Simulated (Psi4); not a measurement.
# BNH3Cl (SMILES NBCl), step by step

Aim: a geometry optimisation (TPSS-D3(BJ)/cc-pVDZ), then vibrational wavenumbers of BNH3Cl. 

The calculation is run with Psi4 1.11.

### 1 The system as given

BNH3Cl has 6 atoms, charge 0, and is taken as a singlet. SMILES: `NBCl`. All atoms were displaced at random from a relaxed shape. The run starts from this shape.

Bond lengths: N1–B2 1.347 Å, B2–Cl3 1.753 Å, N1–H4 0.954 Å, N1–H5 0.993 Å, B2–H6 1.348 Å. Angles: N1–B2–Cl3 128.0°, N1–B2–H6 120.1°, Cl3–B2–H6 111.9°, B2–N1–H4 130.6°, B2–N1–H5 112.4°, H4–N1–H5 116.5°.

### 2 A structure relaxation at TPSS-D3(BJ)/cc-pVDZ (density fitting) (run 1)

The input, calc.py:

```python
import psi4

psi4.set_memory('1600 MB')
psi4.set_num_threads(1)
psi4.core.set_output_file('output.dat', False)

mol = psi4.geometry("""
0 1
N     -0.449131    -0.077143    -0.677464
B      0.293987    -0.083777     0.445948
Cl     0.571653     1.236377     1.565508
H     -0.547224    -0.735486    -1.360623
H     -0.861517     0.808832    -0.852790
H      0.963986    -1.196739     0.806317
""")

psi4.set_options({
    'reference': 'rks',
    'geom_maxiter': 60,
})

result, w = psi4.optimize("tpss-d3bj/cc-pVDZ", molecule=mol, return_wfn=True)
print('E =', round(result, 9))
print(mol.to_string(dtype='xyz', units='Angstrom'))
for k, v in sorted(psi4.core.scalar_variables().items()):
    print(f'{k:45s} {v:18.10f}')
```

Run with:

```
$ python calc.py
```

output.dat:

```text
gradient() will perform analytic gradient computation.

   => Loading Basis Set <=

    Name: CC-PVDZ
    Role: ORBITAL
    Keyword: BASIS

   => TPSS-D3(BJ): Empirical Dispersion <=

        s6 =       1.000000
        s8 =       1.943500
        a1 =       0.453500
        a2 =       4.475200

         ---------------------------------------------------------
                                   SCF
                              RKS Reference
                        1 Threads,   1525 MiB Core
         ---------------------------------------------------------

  ==> Geometry <==

    Molecular point group: c1
    Full point group: C1

    Geometry (in Angstrom), charge = 0, multiplicity = 1:

       Center              X                  Y                   Z               Mass
    ------------   -----------------  -----------------  -----------------  -----------------
         N           -0.710844657469    -0.713602364565    -1.451198431009    14.003074004430
         B            0.032273342531    -0.720236364565    -0.327786431009    11.009305360000
         CL           0.309939342531     0.599917635435     0.791773568991    34.968852682000
         H           -0.808937657469    -1.371945364565    -2.134357431009     1.007825032230
         H           -1.123230657469     0.172372635435    -1.626524431009     1.007825032230
         H            0.702272342531    -1.833198364565     0.032582568991     1.007825032230

  Running in c1 symmetry.

  Rotational constants: A =      1.96042  B =      0.17767  C =      0.16294 [cm^-1]
  Rotational constants: A =  58771.95533  B =   5326.53622  C =   4884.79484 [MHz]
  Nuclear repulsion =   85.503455500891221

  Charge       = 0
  Multiplicity = 1
  Electrons    = 32
  Nalpha       = 16
  Nbeta        = 16

  ==> Algorithm <==

  SCF Algorithm Type is DF.
  DIIS enabled.
  MOM disabled.
  Fractional occupation disabled.
  Guess Type is SAD.
  Energy threshold   = 1.00e-08
  Density threshold  = 1.00e-08
  Integral threshold = 1.00e-12

  ==> Primary Basis <==

  Basis Set: CC-PVDZ
    Blend: CC-PVDZ
    Number of shells: 29
    Number of basis functions: 61
    Number of Cartesian functions: 64
    Spherical Harmonics?: true
    Max angular momentum: 2

  ==> DFT Potential <==

   => LibXC <=

    Version 7.1.2

   => Composite Functional: TPSS-D3BJ2B <=

    TPSS Meta-GGA XC Functional

    Deriv               =              1
    GGA                 =           TRUE
    Meta                =           TRUE

    Exchange Hybrid     =          FALSE
    MP2 Hybrid          =          FALSE

   => Exchange Functionals <=

    1.0000   XC_MGGA_X_TPSS

   => Correlation Functionals <=

    1.0000   XC_MGGA_C_TPSS

   => LibXC Density Thresholds  <==

    XC_MGGA_C_TPSS:  1.00E-15
    XC_MGGA_X_TPSS:  1.00E-15

   => Molecular Quadrature <=

    Radial Scheme          =       TREUTLER
    Pruning Scheme         =           NONE
    Nuclear Scheme         =       TREUTLER

    Blocking Scheme        =         OCTREE
    BS radius alpha        =              1
    Pruning alpha          =              1
    Radial Points          =             75
    Spherical Points       =            302
    Total Points           =         129224
    Total Blocks           =           1035
    Max Points             =            256
    Max Functions          =             61
    Weights Tolerance      =       1.00E-15

   => Loading Basis Set <=

    Name: (CC-PVDZ AUX)
    Role: JKFIT
    Keyword: DF_BASIS_SCF

  ==> Integral Setup <==

  DFHelper Memory: AOs need 0.010 GiB; user supplied 0.577 GiB.
  SCF_SUBTYPE=INCORE selected. In-core MEM_DF algorithm will be used.
  Using in-core AOs.

  ==> MemDFJK: Density-Fitted J/K Matrices <==

    J tasked:                   Yes
    K tasked:                    No
    wK tasked:                   No
    Memory [MiB]:               591
    Algorithm:                 Core
    Schwarz Cutoff:           1E-12
    Mask sparsity (%):       0.0000
    Fitting Condition:        1E-10

   => Auxiliary Basis Set <=

  Basis Set: (CC-PVDZ AUX)
    Blend: CC-PVDZ-JKFIT
    Number of shells: 111
    Number of basis functions: 321
    Number of Cartesian functions: 367
    Spherical Harmonics?: true
    Max angular momentum: 3

  Cached 100.0% of DFT collocation blocks in 0.540 [GiB].

  Minimum eigenvalue in the overlap matrix is 1.2327883233E-02.
  Reciprocal condition number of the overlap matrix is 2.5903689693E-03.
    Using symmetric orthogonalization.

  ==> Pre-Iterations <==

  SCF Guess: Superposition of Atomic Densities via on-the-fly atomic UHF (no occupation information).

   -------------------------
    Irrep   Nso     Nmo
   -------------------------
     A         61      61
   -------------------------
    Total      61      61
   -------------------------

  ==> Iterations <==

                           Total Energy        Delta E     RMS |[F,P]|

[... 4 lines left out ...]
   @DF-RKS iter   4:  -541.71607848062285   -1.29370e-02   1.32439e-03 ADIIS/DIIS
[... 4 lines left out ...]
   @DF-RKS iter   9:  -541.71991315102014   -1.48613e-08   3.26507e-07 DIIS
[... 30 lines left out ...]
    Final Occupation by Irrep:
[... 12 lines left out ...]
    DFT Exchange-Correlation Energy =     -40.4553101769731356
[... 18 lines left out ...]
 Dipole Y            :          2.6094245           -2.7033849           -0.0939604
[... 162 lines left out ...]
	   Step    Total Energy     Delta E     Max Force     RMS Force      Max Disp      RMS Disp   ~
[... 210 lines left out ...]
   @DF-RKS iter   1:  -541.73295191543980   -3.22690e-02   1.49966e-03 ADIIS/DIIS
[... 4 lines left out ...]
   @DF-RKS iter   6:  -541.73777860458927   -5.30833e-07   3.21159e-06 DIIS
[... 4 lines left out ...]
  Energy and wave function converged.
[... 38 lines left out ...]
    Two-Electron Energy =                 327.0697267724297603
[... 18 lines left out ...]
 Dipole X            :          1.0655040           -1.5925914           -0.5270874
[... 158 lines left out ...]
	Measures of convergence in internal coordinates in au.
[... 214 lines left out ...]
   @DF-RKS iter   0:  -541.73650675418764   -5.41737e+02   1.19676e-03
[... 4 lines left out ...]
   @DF-RKS iter   5:  -541.73938267512426   -1.34272e-06   6.16667e-06 DIIS
[... 4 lines left out ...]
  Energy and wave function converged.
[... 38 lines left out ...]
    Two-Electron Energy =                 327.1395600501649596
[... 18 lines left out ...]
 Dipole X            :          1.0919953           -1.6020787           -0.5100834
[... 158 lines left out ...]
	Measures of convergence in internal coordinates in au.
[... 214 lines left out ...]
   @DF-RKS iter   0:  -541.73461460878366   -5.41735e+02   4.52747e-04
[... 4 lines left out ...]
   @DF-RKS iter   5:  -541.73953864787131   -1.28213e-07   1.74079e-06 DIIS
[... 30 lines left out ...]
    Final Occupation by Irrep:
[... 12 lines left out ...]
    DFT Exchange-Correlation Energy =     -40.4178180214287366
[... 18 lines left out ...]
 Dipole Y            :          2.3641554           -2.6596380           -0.2954826
[... 162 lines left out ...]
	   Step    Total Energy     Delta E     Max Force     RMS Force      Max Disp      RMS Disp
[... 210 lines left out ...]
   @DF-RKS iter   1:  -541.73956595913489    1.02894e-03   4.10173e-05 DIIS
[... 4 lines left out ...]
   @DF-RKS iter   6:  -541.73957003449289   -9.69749e-10   8.77362e-08 DIIS
[... 35 lines left out ...]
  @DF-RKS Final Energy:  -541.73957003450892
[... 7 lines left out ...]
    Empirical Dispersion Energy =          -0.0042002039964316
[... 18 lines left out ...]
 Dipole Z            :          3.0367255           -4.0440762           -1.0073506
[... 163 lines left out ...]
	  Convergence Criteria     1.00e-06 *    3.00e-04 *             o    1.20e-03 *             o
[... 209 lines left out ...]
   @DF-RKS iter   2:  -541.73957262857550    1.52799e-06   4.43895e-05 DIIS
[... 4 lines left out ...]
   @DF-RKS iter   7:  -541.73957623225544   -1.08002e-11   1.13905e-08 DIIS
[... 38 lines left out ...]
    Nuclear Repulsion Energy =             84.4791916671131560
[... 4 lines left out ...]
    VV10 Nonlocal Energy =                  0.0000000000000000
[... 122 lines left out ...]
    Weights Tolerance      =       1.00E-15
[... 201 lines left out ...]
    Weights Tolerance      =       1.00E-15
[... 67 lines left out ...]
   @DF-RKS iter   3:  -541.73957777376245   -2.58742e-07   1.77866e-06 DIIS
[... 4 lines left out ...]
  Energy and wave function converged.
[... 38 lines left out ...]
    Two-Electron Energy =                 327.0185284209602514
[... 18 lines left out ...]
 Dipole X            :          1.0672487           -1.5980168           -0.5307680
[... 158 lines left out ...]
	Measures of convergence in internal coordinates in au.
[... 214 lines left out ...]
   @DF-RKS iter   0:  -541.73956379823335   -5.41740e+02   1.88686e-05
[... 4 lines left out ...]
   @DF-RKS iter   5:  -541.73957804232964   -6.28688e-11   7.53741e-08 DIIS
[... 35 lines left out ...]
  @DF-RKS Final Energy:  -541.73957804234328
[... 7 lines left out ...]
    Empirical Dispersion Energy =          -0.0041994579549162
[... 18 lines left out ...]
 Dipole Z            :          3.0406530           -4.0442206           -1.0035676
[... 2 lines left out ...]
 ------------------------------------------------------------------------------------

	total time  =          4 seconds =       0.07 minutes

         ------------------------------------------------------------
                                   SCF GRAD
         ------------------------------------------------------------

  ==> Geometry <==

    Molecular point group: c1
    Full point group: C1

    Geometry (in Angstrom), charge = 0, multiplicity = 1:

       Center              X                  Y                   Z               Mass
    ------------   -----------------  -----------------  -----------------  -----------------
         N           -0.684890321673    -0.665301288499    -1.454022120565    14.003074004430
         B            0.100784652655    -0.797461998747    -0.311219276757    11.009305360000
         CL           0.280903898045     0.605636562663     0.791545633871    34.968852682000
         H           -0.820967762061    -1.428833618422    -2.113030802630     1.007825032230
         H           -1.169916136803     0.194677462506    -1.704828294354     1.007825032230
         H            0.659416488344    -1.824559201142    -0.044274832367     1.007825032230

  Nuclear repulsion =   84.485701316262748

  ==> Basis Set <==

  Basis Set: CC-PVDZ
    Blend: CC-PVDZ
    Number of shells: 29
    Number of basis functions: 61
    Number of Cartesian functions: 64
    Spherical Harmonics?: true
    Max angular momentum: 2

  ==> DFJKGrad: Density-Fitted SCF Gradients <==

    Gradient:                    1
    J tasked:                  Yes
    K tasked:                   No
    wK tasked:                  No
    Integrals threads:           1
    Memory [MiB]:             1144
    Schwarz Cutoff:          1E-12
    Fitting Condition:       1E-10

   => Auxiliary Basis Set <=

  Basis Set: (CC-PVDZ AUX)
    Blend: CC-PVDZ-JKFIT
    Number of shells: 111
    Number of basis functions: 321
    Number of Cartesian functions: 367
    Spherical Harmonics?: true
    Max angular momentum: 3

  ==> DFT Potential <==

   => LibXC <=

    Version 7.1.2

   => Composite Functional: TPSS-D3BJ2B <=

    TPSS Meta-GGA XC Functional

    Deriv               =              1
    GGA                 =           TRUE
    Meta                =           TRUE

    Exchange Hybrid     =          FALSE
    MP2 Hybrid          =          FALSE

   => Exchange Functionals <=

    1.0000   XC_MGGA_X_TPSS

   => Correlation Functionals <=

    1.0000   XC_MGGA_C_TPSS

   => LibXC Density Thresholds  <==

    XC_MGGA_C_TPSS:  1.00E-15
    XC_MGGA_X_TPSS:  1.00E-15

   => Molecular Quadrature <=

    Radial Scheme          =       TREUTLER
    Pruning Scheme         =           NONE
    Nuclear Scheme         =       TREUTLER

    Blocking Scheme        =         OCTREE
    BS radius alpha        =              1
    Pruning alpha          =              1
    Radial Points          =             75
    Spherical Points       =            302
    Total Points           =         129208
    Total Blocks           =           1037
    Max Points             =            256
    Max Functions          =             61
    Weights Tolerance      =       1.00E-15

  -Total Gradient:
     Atom            X                  Y                   Z
    ------   -----------------  -----------------  -----------------
       1       -0.000033200267     0.000001557762     0.000012933151
       2        0.000021353701     0.000010839446    -0.000078827306
       3       -0.000018421181    -0.000007355860     0.000003606382
       4        0.000002989231     0.000010970845     0.000015260113
       5       -0.000003225233     0.000007246200    -0.000022006594
       6       -0.000028345491     0.000006020639    -0.000005070130

	total time  =          1 seconds =       0.02 minutes

    			-----------------------------------------

    			 OPTKING 3.0: for geometry optimizations

    			        with contributions from

    			-----------------------------------------

	                            ===> Fragment 1 <==

	 Z (Atomic Numbers)          Masses                          Geom
	       7.000000            14.003074         -1.29425513 -1.25723723 -2.74770359
	       5.000000            11.009305          0.19045539 -1.50698477 -0.58811920
	      17.000000            34.968853          0.53083143  1.14448723  1.49580446
	       1.000000             1.007825         -1.55140423 -2.70010422 -3.99304951
	       1.000000             1.007825         -2.21082109  0.36788709 -3.22165857
	       1.000000             1.007825          1.24611657 -3.44791719 -0.08366731

	 - Coordinate -           - BOHR/RAD -       - ANG/DEG -
	 R(1,2)           =         2.632593           1.393108
	 R(1,4)           =         1.923247           1.017738
	 R(1,5)           =         1.925034           1.018684
[... 11 lines of this table left out ...]
	 D(5,1,2,6)       =        -3.141320        -179.984404

	        --- Internal Coordinate Step in ANG or DEG, aJ/ANG or AJ/DEG ---
	-------------------------------------------------------------------------------
	           Coordinate      Previous         Force          Change          New
	           ----------      --------        ------          ------        ------
	               R(1,2)       1.39311        0.00027        0.00004       1.39315
	               R(1,4)       1.01774        0.00019        0.00002       1.01776
	               R(1,5)       1.01868       -0.00000        0.00001       1.01869
[... 11 lines of this table left out ...]
	           D(5,1,2,6)    -179.98440        0.00000       -0.00763    -179.99203
	-------------------------------------------------------------------------------

	                                 ==> Convergence Check <==

	Measures of convergence in internal coordinates in au.

	Criteria marked as inactive (o), active & met (*), and active & unmet ( ).

	----------------------------------------------------------------------------------------------
	   Step    Total Energy     Delta E     Max Force     RMS Force      Max Disp      RMS Disp
	----------------------------------------------------------------------------------------------
	  Convergence Criteria     1.00e-06 *    3.00e-04 *             o    1.20e-03 *             o
	----------------------------------------------------------------------------------------------
	     8    -541.73957804   -2.61e-07 *    3.31e-05 *    2.00e-05 o    9.10e-04 *    2.94e-04 o  ~
	----------------------------------------------------------------------------------------------

Next Geometry in Ang
	Fragment 1 (Ang)

	    N  -0.6847715962  -0.6653193597  -1.4540979993
	    B   0.1006249458  -0.7975644189  -0.3110668483
	   Cl   0.2809636109   0.6057116351   0.7913891251
	    H  -0.8209724899  -1.4287375253  -2.1132405380
	    H  -1.1699838098   0.1946395490  -1.7046428400
	    H   0.6594701578  -1.8245719619  -0.0441705923

    Final optimized geometry and variables:
    Molecular point group: c1
    Full point group: C1

    Geometry (in Angstrom), charge = 0, multiplicity = 1:

    N           -0.684890321673    -0.665301288499    -1.454022120565
    B            0.100784652655    -0.797461998747    -0.311219276757
    CL           0.280903898045     0.605636562663     0.791545633871
    H           -0.820967762061    -1.428833618422    -2.113030802630
    H           -1.169916136803     0.194677462506    -1.704828294354
    H            0.659416488344    -1.824559201142    -0.044274832367
```

On the terminal:

```text
Memory set to   1.490 GiB by Python driver.
  Threads set to 1 by Python driver.
Some dependencies such as QCElemental have not yet finished migration to pydantic v2. If issues are encountered please downgrade pydantic or upgrade QCElemental as appropriate
	Previous geometry is closer to target in internal coordinates, so using that one.

	Best geometry has RMS(Delta(q)) = 6.63e-05

Optimizer: Optimization complete!
E = -541.739578042
6
0 1 BClH3N
N                    -0.684890321673    -0.665301288499    -1.454022120565
B                     0.100784652655    -0.797461998747    -0.311219276757
Cl                    0.280903898045     0.605636562663     0.791545633871
H                    -0.820967762061    -1.428833618422    -2.113030802630
H                    -1.169916136803     0.194677462506    -1.704828294354
H                     0.659416488344    -1.824559201142    -0.044274832367

CURRENT ENERGY                                   -541.7395780423
CURRENT REFERENCE ENERGY                         -541.7395780423
DD SOLVATION ENERGY                                 0.0000000000
DFT FUNCTIONAL TOTAL ENERGY                      -541.7353785844
DFT TOTAL ENERGY                                 -541.7395780423
DFT VV10 ENERGY                                     0.0000000000
DFT XC ENERGY                                     -40.4200412304
DISPERSION CORRECTION ENERGY                       -0.0041994580
GRID ELECTRONS ALPHA                               16.0000013235
GRID ELECTRONS BETA                                16.0000013235
GRID ELECTRONS TOTAL                               32.0000026471
NUCLEAR REPULSION ENERGY                           84.4857013163
ONE-ELECTRON ENERGY                              -912.8231831989
OPTIMIZATION ITERATIONS                             8.0000000000
PCM POLARIZATION ENERGY                             0.0000000000
PE ENERGY                                           0.0000000000
SCF ITERATION ENERGY                             -541.7395780423
SCF ITERATIONS                                      7.0000000000
SCF TOTAL ENERGY                                 -541.7395780423
TPSS-D3(BJ) DISPERSION CORRECTION ENERGY           -0.0041994580
TWO-ELECTRON ENERGY                               327.0221445286
XC GRID RADIAL POINTS                              75.0000000000
XC GRID SPHERICAL POINTS                          302.0000000000
XC GRID TOTAL POINTS                           129208.0000000000
```

It took 47 s on 1 thread of Intel Xeon 6975P-C (Granite Rapids), shared host; peak memory 0.86 GiB.

[end of part 1 of 2]
